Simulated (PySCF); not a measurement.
**What binds to Na+, and how strongly**

Gas-phase complexes of Na+ (charge +1), each in one structure from a short search with a few starts, optimised by PBE0-D3(BJ)/def2-SVPD or PBE0-D3(BJ)/def2-TZVPD; other ways of binding may lie lower. Energies in kcal/mol, wB97M-D3(BJ)/def2-TZVPD, counterpoise-corrected (PySCF): interaction is complex less parts frozen as they stand in it, binding adds what it costs to deform them. Contacts are written partner···Na+; electrostatic, Pauli and orbital are terms of the uncorrected same energy, whose rest is dispersion or correlation.

Frequency runs check only 6 of the 9 structures; these show no clear imaginary mode.

Q: Order these partners of Na+ by binding energy, strongest first: C4H4, methanol, acetonitrile, hydrogen fluoride, ethanol, boric acid, dichloromethane, ammonia, dimethyl ether.

A: acetonitrile (-33.3), boric acid (-30.7), ethanol (-29.0), ammonia (-28.6), dimethyl ether (-26.8), methanol (-26.3), C4H4 (-20.4), dichloromethane (-19.8), hydrogen fluoride (-16.2).
```tsv
partner	contact	distance (Å)	binding	interaction	electrostatic	Pauli	orbital
acetonitrile	N···Na	2.25	-33.3	-33.4	-33.2	10.8	-10.6
boric acid	O···Na	2.27	-30.7	-37.0	-34.5	10.7	-12.3
ethanol	O···Na	2.19	-29.0	-29.3	-27.0	10.8	-11.9
ammonia	N···Na	2.34	-28.6	-28.7	-32.0	12.0	-8.2
dimethyl ether	O···Na	2.18	-26.8	-26.8	-25.8	10.7	-10.7
methanol	O···Na	2.19	-26.3	-26.5	-26.5	9.5	-8.8
C4H4	C···Na	2.71	-20.4	-21.6	-14.2	6.8	-13.8
dichloromethane	Cl···Na	2.75	-19.8	-19.9	-13.0	7.4	-13.3
hydrogen fluoride	F···Na	2.17	-16.2	-16.2	-15.0	4.3	-5.3
```

Time and hardware: 15 timed runs behind this (inputs of 3 to 10 atoms) took 3.1 s to 9.4 min of wall time each (median 54 s), on one thread of various AMD EPYC, Arm Neoverse and Intel Xeon processors. The hosts were shared with other jobs, which can slow a run.
